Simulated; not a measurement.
**How the smallest direct gap on the k points sampled of InPS4 (I-4, No. 82) moves with the method**

No measured value is used here.

```csv
level (code),value (eV)
LDA,2.37
PBEsol+SOC,2.47
r²SCAN+SOC,2.98
B3LYP (VWN-RPA form),3.96
HSE06+SOC,3.67
```

At these levels the smallest gap is indirect and lower: LDA 2.23, PBEsol+SOC 2.35, r²SCAN+SOC 2.88, B3LYP (VWN-RPA form) 3.82, HSE06+SOC 3.54 eV. Computed values are for a static lattice. Levels without +SOC have no spin–orbit coupling; where heavier elements are present it shifts gaps, mostly down, and can invert bands.  Values are at the measured cell. Cutoffs and k meshes differ between the levels. The program's density-functional and Hartree–Fock values are scalar-relativistic unless marked +SOC, with PAW data made under PBE.

The program is a quantum-chemistry and plane-wave code.
